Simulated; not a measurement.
in.yaml

```yaml
crystal:
  periodic: [false, false, false]
  atoms:
    - {symbol: B, position_ang: [0.000000, 0.000000, 0.148703]}
    - {symbol: N, position_ang: [0.000000, 0.000000, -1.471297]}
    - {symbol: H, position_ang: [0.000000, 0.000000, 1.322595]}
basis:
  gaussian: {orbitals: STO-3G, fitting: {mean_field: def2-universal-jkfit}}
magnetization: {spin_polarized: false, initial_magnetization: 1}
correlation: {method: fic_mrcisd_q, electrons: valence, active_space: {window: {electrons: 3, orbitals: 3}, states: [{multiplicity: 2, weights: [0]}]}}
accuracy: high
```

```sh
$ dft run in.yaml --threads 1 --pin off --events-out ev --progress --plain --max-ram 2393MiB
```

**Question.** One thing in this input was set wrong on purpose, beside settings that are merely unusual. What is the gravest fault, and what does the program do?

**Answer.** Impossible set of states or weights. How the run ends: refused.
```
Error: set 0 asks for 1 states and needs as many positive weights; it has [0.0]
```

Time and hardware: the calculation behind this (3 atoms in its input) lasted 0.03 s of wall time on one thread of Arm Neoverse V1. The host was shared with other jobs. The program was a development build.
